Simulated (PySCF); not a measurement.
PySCF job for cyclobutane (C4H8), SMILES C1CCC1, M06-2X/def2-TZVP. Geometry: PBE0-D3(BJ)/def2-SVP.

```python
import numpy as np
from pyscf import gto, scf, dft, lo
from pyscf.data import radii
from pyscf.prop.polarizability import rks as pol

mol = gto.M(
    atom='''
    C     0.75992195    0.75992194    0.12855868
    C     0.75992194   -0.75992194   -0.12855869
    C    -0.75992194   -0.75992195    0.12855869
    C    -0.75992195    0.75992195   -0.12855868
    H     0.99004627    0.99004625    1.18080608
    H     1.39448010    1.39448008   -0.50889089
    H     0.99004625   -0.99004626   -1.18080608
    H     1.39448008   -1.39448010    0.50889090
    H    -1.39448010   -1.39448008   -0.50889091
    H    -0.99004627   -0.99004626    1.18080607
    H    -0.99004625    0.99004627   -1.18080607
    H    -1.39448008    1.39448010    0.50889091
    ''',
    basis='def2-TZVP',
    charge=0,
    spin=0,
    symmetry=True,
    max_memory=1600,
    verbose=4,
)
mf = dft.RKS(mol, xc='m06-2x').density_fit(auxbasis='def2-universal-jkfit')
mf.grids.level = 4
mf.conv_tol = 1e-10
mf.max_cycle = 100
mf.kernel()
mf.analyze()

# [left out here: the lines that compute and print the populations, bond orders and multipoles]
```

Log of the run:

```
PySCF version 2.14.0

[INPUT] verbose = 4
[INPUT] num. atoms = 12
[INPUT] num. electrons = 32
[INPUT] charge = 0
[INPUT] spin (= nelec alpha-beta = 2S) = 0
[INPUT] symmetry True subgroup None
[INPUT] Mole.unit = angstrom
[INPUT] Symbol           X                Y                Z      unit          X                Y                Z       unit  Magmom
[INPUT]  1 C      0.759921950000   0.759921940000   0.128558680000 AA    1.436044361545   1.436044342648   0.242940696136 Bohr   0.0
[INPUT]  2 C      0.759921940000  -0.759921940000  -0.128558690000 AA    1.436044342648  -1.436044342648  -0.242940715033 Bohr   0.0
[INPUT]  3 C     -0.759921940000  -0.759921950000   0.128558690000 AA   -1.436044342648  -1.436044361545   0.242940715033 Bohr   0.0
[INPUT]  4 C     -0.759921950000   0.759921950000  -0.128558680000 AA   -1.436044361545   1.436044361545  -0.242940696136 Bohr   0.0
[INPUT]  5 H      0.990046270000   0.990046250000   1.180806080000 AA    1.870916300947   1.870916263153   2.231400097421 Bohr   0.0
[INPUT]  6 H      1.394480100000   1.394480080000  -0.508890890000 AA    2.635185475156   2.635185437362  -0.961664409386 Bohr   0.0
[INPUT]  7 H      0.990046250000  -0.990046260000  -1.180806080000 AA    1.870916263153  -1.870916282050  -2.231400097421 Bohr   0.0
[INPUT]  8 H      1.394480080000  -1.394480100000   0.508890900000 AA    2.635185437362  -2.635185475156   0.961664428283 Bohr   0.0
[INPUT]  9 H     -1.394480100000  -1.394480080000  -0.508890910000 AA   -2.635185475156  -2.635185437362  -0.961664447181 Bohr   0.0
[INPUT] 10 H     -0.990046270000  -0.990046260000   1.180806070000 AA   -1.870916300947  -1.870916282050   2.231400078524 Bohr   0.0
[INPUT] 11 H     -0.990046250000   0.990046270000  -1.180806070000 AA   -1.870916263153   1.870916300947  -2.231400078524 Bohr   0.0
[INPUT] 12 H     -1.394480080000   1.394480100000   0.508890910000 AA   -2.635185437362   2.635185475156   0.961664447181 Bohr   0.0

nuclear repulsion = 127.221959933152
[...]
MO #116 (A #31), energy= 2.71706332258758 occ= 0
MO #117 (B1 #28), energy= 2.72771488278267 occ= 0
MO #118 (B1 #29), energy= 2.76049771167333 occ= 0
MO #119 (B2 #30), energy= 2.83971836004278 occ= 0
MO #120 (B3 #30), energy= 2.83971836004197 occ= 0
MO #121 (B1 #30), energy= 2.94465671223567 occ= 0
MO #122 (B2 #31), energy= 2.98328186424932 occ= 0
MO #123 (B3 #31), energy= 2.98328186424952 occ= 0
MO #124 (A #32), energy= 3.01000105118726 occ= 0
MO #125 (B1 #31), energy= 3.06324453776654 occ= 0
MO #126 (B2 #32), energy= 3.10155602836072 occ= 0
MO #127 (B3 #32), energy= 3.10155602836022 occ= 0
MO #128 (A #33), energy= 3.21932210947182 occ= 0
MO #129 (B2 #33), energy= 3.23709102674411 occ= 0
MO #130 (B3 #33), energy= 3.23709102674404 occ= 0
MO #131 (B1 #32), energy= 3.24627188738708 occ= 0
MO #132 (B1 #33), energy= 3.26224371724223 occ= 0
MO #133 (A #34), energy= 3.31006667632678 occ= 0
MO #134 (B1 #34), energy= 3.33001091064287 occ= 0
MO #135 (A #35), energy= 3.37706903587645 occ= 0
MO #136 (B2 #34), energy= 3.41429068288682 occ= 0
MO #137 (B3 #34), energy= 3.41429068288687 occ= 0
MO #138 (B1 #35), energy= 3.42048781040429 occ= 0
MO #139 (B2 #35), energy= 3.57018209539696 occ= 0
MO #140 (B3 #35), energy= 3.57018209539676 occ= 0
MO #141 (B1 #36), energy= 3.60470220074517 occ= 0
MO #142 (A #36), energy= 3.62844513573398 occ= 0
MO #143 (B2 #36), energy= 3.72990733571135 occ= 0
MO #144 (B3 #36), energy= 3.72990733571131 occ= 0
MO #145 (A #37), energy= 3.80044960615417 occ= 0
MO #146 (B2 #37), energy= 3.80240647412049 occ= 0
MO #147 (B3 #37), energy= 3.80240647412047 occ= 0
MO #148 (B1 #37), energy= 3.92021282513597 occ= 0
MO #149 (B1 #38), energy= 3.96035020540095 occ= 0
MO #150 (A #38), energy= 3.98718549780908 occ= 0
MO #151 (A #39), energy= 3.99587166783553 occ= 0
MO #152 (B2 #38), energy= 4.02950329904088 occ= 0
MO #153 (B3 #38), energy= 4.02950329904086 occ= 0
MO #154 (B2 #39), energy= 4.11184093691654 occ= 0
MO #155 (B3 #39), energy= 4.11184093691652 occ= 0
MO #156 (A #40), energy= 4.13982631671135 occ= 0
MO #157 (B1 #39), energy= 4.23675968376328 occ= 0
MO #158 (B2 #40), energy= 4.34915245132975 occ= 0
MO #159 (B3 #40), energy= 4.34915245132993 occ= 0
MO #160 (B2 #41), energy= 4.41358730482087 occ= 0
MO #161 (B3 #41), energy= 4.41358730482092 occ= 0
MO #162 (A #41), energy= 4.49258258719803 occ= 0
MO #163 (A #42), energy= 4.55085954065419 occ= 0
MO #164 (B1 #40), energy= 4.67172477922589 occ= 0
MO #165 (B2 #42), energy= 4.80008010370452 occ= 0
MO #166 (B3 #42), energy= 4.80008010370054 occ= 0
MO #167 (B1 #41), energy= 4.86531460183252 occ= 0
MO #168 (B1 #42), energy= 4.89981033272316 occ= 0
MO #169 (A #43), energy= 22.3895443525612 occ= 0
MO #170 (B1 #43), energy= 22.5100921893627 occ= 0
MO #171 (B2 #43), energy= 22.6065669061365 occ= 0
MO #172 (B3 #43), energy= 22.6065669061361 occ= 0
 ** Mulliken pop on meta-lowdin orthogonal AOs  **
 ** Mulliken pop  **
pop of  0 C 1s            1.99995
pop of  0 C 2s            1.01482
pop of  0 C 3s            0.00182
pop of  0 C 4s            0.00066
pop of  0 C 5s            0.00003
pop of  0 C 2px           1.02729
pop of  0 C 2py           1.02729
pop of  0 C 2pz           1.11413
pop of  0 C 3px           0.00231
pop of  0 C 3py           0.00231
pop of  0 C 3pz           0.00169
pop of  0 C 4px           0.00022
pop of  0 C 4py           0.00022
pop of  0 C 4pz           0.00027
pop of  0 C 3dxy          0.00095
pop of  0 C 3dyz          0.00044
pop of  0 C 3dz^2         0.00184
pop of  0 C 3dxz          0.00044
pop of  0 C 3dx2-y2       0.00101
pop of  0 C 4dxy          0.00017
pop of  0 C 4dyz          0.00024
pop of  0 C 4dz^2         0.00028
pop of  0 C 4dxz          0.00024
pop of  0 C 4dx2-y2       0.00019
pop of  0 C 4f-3          0.00019
pop of  0 C 4f-2          0.00016
pop of  0 C 4f-1          0.00027
pop of  0 C 4f+0          0.00042
pop of  0 C 4f+1          0.00027
pop of  0 C 4f+2          0.00002
pop of  0 C 4f+3          0.00019
pop of  1 C 1s            1.99995
pop of  1 C 2s            1.01482
pop of  1 C 3s            0.00182
pop of  1 C 4s            0.00066
pop of  1 C 5s            0.00003
pop of  1 C 2px           1.02729
pop of  1 C 2py           1.02729
pop of  1 C 2pz           1.11413
pop of  1 C 3px           0.00231
pop of  1 C 3py           0.00231
pop of  1 C 3pz           0.00169
pop of  1 C 4px           0.00022
pop of  1 C 4py           0.00022
pop of  1 C 4pz           0.00027
pop of  1 C 3dxy          0.00095
pop of  1 C 3dyz          0.00044
pop of  1 C 3dz^2         0.00184
pop of  1 C 3dxz          0.00044
pop of  1 C 3dx2-y2       0.00101
pop of  1 C 4dxy          0.00017
pop of  1 C 4dyz          0.00024
pop of  1 C 4dz^2         0.00028
pop of  1 C 4dxz          0.00024
pop of  1 C 4dx2-y2       0.00019
pop of  1 C 4f-3          0.00019
pop of  1 C 4f-2          0.00016
pop of  1 C 4f-1          0.00027
pop of  1 C 4f+0          0.00042
pop of  1 C 4f+1          0.00027
pop of  1 C 4f+2          0.00002
pop of  1 C 4f+3          0.00019
pop of  2 C 1s            1.99995
pop of  2 C 2s            1.01482
pop of  2 C 3s            0.00182
pop of  2 C 4s            0.00066
pop of  2 C 5s            0.00003
pop of  2 C 2px           1.02729
pop of  2 C 2py           1.02729
pop of  2 C 2pz           1.11413
pop of  2 C 3px           0.00231
pop of  2 C 3py           0.00231
pop of  2 C 3pz           0.00169
pop of  2 C 4px           0.00022
pop of  2 C 4py           0.00022
pop of  2 C 4pz           0.00027
pop of  2 C 3dxy          0.00095
pop of  2 C 3dyz          0.00044
pop of  2 C 3dz^2         0.00184
pop of  2 C 3dxz          0.00044
pop of  2 C 3dx2-y2       0.00101
pop of  2 C 4dxy          0.00017
pop of  2 C 4dyz          0.00024
pop of  2 C 4dz^2         0.00028
pop of  2 C 4dxz          0.00024
pop of  2 C 4dx2-y2       0.00019
pop of  2 C 4f-3          0.00019
pop of  2 C 4f-2          0.00016
pop of  2 C 4f-1          0.00027
pop of  2 C 4f+0          0.00042
pop of  2 C 4f+1          0.00027
pop of  2 C 4f+2          0.00002
pop of  2 C 4f+3          0.00019
pop of  3 C 1s            1.99995
pop of  3 C 2s            1.01482
pop of  3 C 3s            0.00182
pop of  3 C 4s            0.00066
pop of  3 C 5s            0.00003
pop of  3 C 2px           1.02729
pop of  3 C 2py           1.02729
pop of  3 C 2pz           1.11413
pop of  3 C 3px           0.00231
pop of  3 C 3py           0.00231
pop of  3 C 3pz           0.00169
pop of  3 C 4px           0.00022
pop of  3 C 4py           0.00022
pop of  3 C 4pz           0.00027
pop of  3 C 3dxy          0.00095
pop of  3 C 3dyz          0.00044
pop of  3 C 3dz^2         0.00184
pop of  3 C 3dxz          0.00044
pop of  3 C 3dx2-y2       0.00101
pop of  3 C 4dxy          0.00017
pop of  3 C 4dyz          0.00024
pop of  3 C 4dz^2         0.00028
pop of  3 C 4dxz          0.00024
pop of  3 C 4dx2-y2       0.00019
pop of  3 C 4f-3          0.00019
pop of  3 C 4f-2          0.00016
pop of  3 C 4f-1          0.00027
pop of  3 C 4f+0          0.00042
pop of  3 C 4f+1          0.00027
pop of  3 C 4f+2          0.00002
pop of  3 C 4f+3          0.00019
pop of  4 H 1s            0.89215
pop of  4 H 2s            0.00372
pop of  4 H 3s            0.00224
pop of  4 H 2px           0.00013
pop of  4 H 2py           0.00013
pop of  4 H 2pz           0.00059
pop of  5 H 1s            0.89393
pop of  5 H 2s            0.00374
pop of  5 H 3s            0.00226
pop of  5 H 2px           0.00025
pop of  5 H 2py           0.00025
pop of  5 H 2pz           0.00027
pop of  6 H 1s            0.89215
pop of  6 H 2s            0.00372
pop of  6 H 3s            0.00224
pop of  6 H 2px           0.00013
pop of  6 H 2py           0.00013
pop of  6 H 2pz           0.00059
pop of  7 H 1s            0.89393
pop of  7 H 2s            0.00374
pop of  7 H 3s            0.00226
pop of  7 H 2px           0.00025
pop of  7 H 2py           0.00025
pop of  7 H 2pz           0.00027
pop of  8 H 1s            0.89393
pop of  8 H 2s            0.00374
pop of  8 H 3s            0.00226
pop of  8 H 2px           0.00025
pop of  8 H 2py           0.00025
pop of  8 H 2pz           0.00027
pop of  9 H 1s            0.89215
pop of  9 H 2s            0.00372
pop of  9 H 3s            0.00224
pop of  9 H 2px           0.00013
pop of  9 H 2py           0.00013
pop of  9 H 2pz           0.00059
pop of  10 H 1s           0.89215
pop of  10 H 2s           0.00372
pop of  10 H 3s           0.00224
pop of  10 H 2px          0.00013
pop of  10 H 2py          0.00013
pop of  10 H 2pz          0.00059
pop of  11 H 1s           0.89393
pop of  11 H 2s           0.00374
pop of  11 H 3s           0.00226
pop of  11 H 2px          0.00025
pop of  11 H 2py          0.00025
pop of  11 H 2pz          0.00027
 [note: PySCF takes these on meta-Lowdin orbitals]
 ** Mulliken atomic charges  **
charge of    0C =     -0.20033
charge of    1C =     -0.20033
charge of    2C =     -0.20033
charge of    3C =     -0.20033
charge of    4H =      0.10104
charge of    5H =      0.09929
charge of    6H =      0.10104
charge of    7H =      0.09929
charge of    8H =      0.09929
charge of    9H =      0.10104
charge of   10H =      0.10104
charge of   11H =      0.09929
Dipole moment(X, Y, Z, Debye):  0.00000, -0.00000,  0.00000
Mulliken charges [-0.2557 -0.2557 -0.2557 -0.2557  0.1323  0.1234  0.1323  0.1234  0.1234
  0.1323  0.1323  0.1234] spin [0. 0. 0. 0. 0. 0. 0. 0. 0. 0. 0. 0.]
lowdin charges [-0.2553 -0.2553 -0.2553 -0.2553  0.1338  0.1215  0.1338  0.1215  0.1215
  0.1338  0.1338  0.1215] spin [0. 0. 0. 0. 0. 0. 0. 0. 0. 0. 0. 0.]
meta_lowdin charges [-0.2003 -0.2003 -0.2003 -0.2003  0.101   0.0993  0.101   0.0993  0.0993
  0.101   0.101   0.0993] spin [0. 0. 0. 0. 0. 0. 0. 0. 0. 0. 0. 0.]
IAO charges [-0.258  -0.258  -0.258  -0.258   0.13    0.1281  0.13    0.1281  0.1281
  0.13    0.13    0.1281] spin [0. 0. 0. 0. 0. 0. 0. 0. 0. 0. 0. 0.]
bond order C1-C2: Mayer 0.938, Wiberg (Lowdin) 1.184
bond order C1-C3: Mayer -0.018, Wiberg (Lowdin) 0.291
bond order C2-C3: Mayer 0.938, Wiberg (Lowdin) 1.184
bond order C1-C4: Mayer 0.938, Wiberg (Lowdin) 1.184
bond order C2-C4: Mayer -0.018, Wiberg (Lowdin) 0.291
bond order C3-C4: Mayer 0.938, Wiberg (Lowdin) 1.184
bond order C1-H5: Mayer 0.978, Wiberg (Lowdin) 0.862
bond order C1-H6: Mayer 0.974, Wiberg (Lowdin) 0.885
bond order C2-H7: Mayer 0.978, Wiberg (Lowdin) 0.862
bond order C2-H8: Mayer 0.974, Wiberg (Lowdin) 0.885
bond order C3-H9: Mayer 0.974, Wiberg (Lowdin) 0.885
bond order C3-H10: Mayer 0.978, Wiberg (Lowdin) 0.862
bond order C4-H11: Mayer 0.978, Wiberg (Lowdin) 0.862
bond order C4-H12: Mayer 0.974, Wiberg (Lowdin) 0.885
dipole / D [ 0. -0.  0.] traceless quadrupole (Buckingham) / D A [[-0.7507 -0.      0.    ]
 [-0.     -0.7507  0.    ]
 [ 0.      0.      1.5014]]
ESP charges [-0.0905 -0.0905 -0.0905 -0.0905  0.0643  0.0262  0.0643  0.0262  0.0262
  0.0643  0.0643  0.0262]
Isotropic polarizability 46.4739681761
Polarizability anisotropy 5.33946958771
```

The run converged.

Cost: roughly 2.7 core-minutes.
